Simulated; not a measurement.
We consider InS (Pnnm, No. 58), described by r²SCAN0 (PAW).

Numerical settings: plane-wave cutoff 520 eV, 6×2×6 k mesh (along the axes of the cell as run), Fermi–Dirac smearing 0.01 eV, scalar-relativistic PAW data made under PBE.

Cell (relaxed with PBEsol):

```
CELL_PARAMETERS angstrom
      4.37957     0.00000     0.00000
      0.00000    10.67964     0.00000
      0.00000     0.00000     3.94990
ATOMIC_POSITIONS crystal
  In 0.37984 0.62010 0.50000
  In 0.62016 0.37990 0.50000
  In 0.87984 0.87990 0.00000
  In 0.12016 0.12010 0.00000
  S  0.51019 0.84961 0.50000
  S  0.48981 0.15039 0.50000
  S  0.01019 0.65039 0.00000
  S  0.98981 0.34961 0.00000
```

Give the computed band gap, smallest direct gap on the k points sampled and direct gap at Γ.


- band gap = 2.47 eV
- smallest direct gap on the k points sampled = 3.23 eV
- direct gap at Γ = 3.61 eV

Note: cell and atoms aren't relaxed at this level (largest force component 0.27 eV/Å, pressure 0.3 GPa).

Spin–orbit coupling is not included.

The computed numbers hold no vibrational or temperature effects.

Computing time: very roughly 15 core-minutes.

The program is a code for electronic structure.
